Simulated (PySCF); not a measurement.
Simulated outer-valence photoelectron spectrum of `CC(C)S`. Computed with EOM-IP-CCSD/aug-cc-pVDZ in PySCF, restricted Hartree–Fock reference, frozen core, non-relativistic, gas phase, PBE0-D3(BJ)/def2-SVP geometry.

Each root has a Gaussian of 0.4 eV full width with its one-hole share as area; cross sections and vibrations are left out, and the highest printed point is 100.

```csv
ionisation energy (eV),intensity
8.6,5
8.8,36
9.0,73
9.2,37
9.4,5
9.6,0
9.8,0
10.0,0
10.2,0
10.4,0
10.6,0
10.8,4
11.0,35
11.2,73
11.4,38
11.6,5
11.8,10
12.0,54
12.2,99
12.4,96
12.6,46
12.8,7
13.0,1
13.2,9
13.4,52
13.6,100
13.8,97
14.0,48
14.2,31
14.4,69
14.6,50
14.8,10
15.0,18
15.2,63
15.4,58
15.6,13
15.8,1
```

Problem. Where are the maxima, and how many lines lie under the curve?

Solution. 6 maxima, at 9.0, 11.2, 12.3, 13.7, 14.5 and 15.3 eV, from 8 lines. At this width some lines have no maximum of their own.

Problem. List the lines with their holes.

Solution. 
```
E (eV)  leading hole (HF orbital)  area  Koopmans (eV)
  9.00                       HOMO  0.96           9.62
 11.21                     HOMO-1  0.96          11.88
 12.14                     HOMO-2  0.96          13.04
 12.43                     HOMO-3  0.96          13.53
 13.55                     HOMO-4  0.95          14.42
 13.83                     HOMO-5  0.96          14.77
 14.45                     HOMO-6  0.95          15.66
 15.29                     HOMO-7  0.95          16.39
```

The widest gap, 2.21 eV, lies between 9.00 and 11.21 eV. Only orbitals with −ε under 21 eV, eight at most, were ionised, so the high end of the curve may lack lines.

Hardware: Intel Xeon Platinum 8259CL at 2.50 GHz, one thread, shared host with 96 logical CPUs at a one-minute load of 72. Cost: 7.1 min wall, 2.9 GiB resident at most.

The values belong to the conformer `[CH3:1][CH:2]([CH3:3])[SH:4]`: H–S4–C2–C1 -64°.
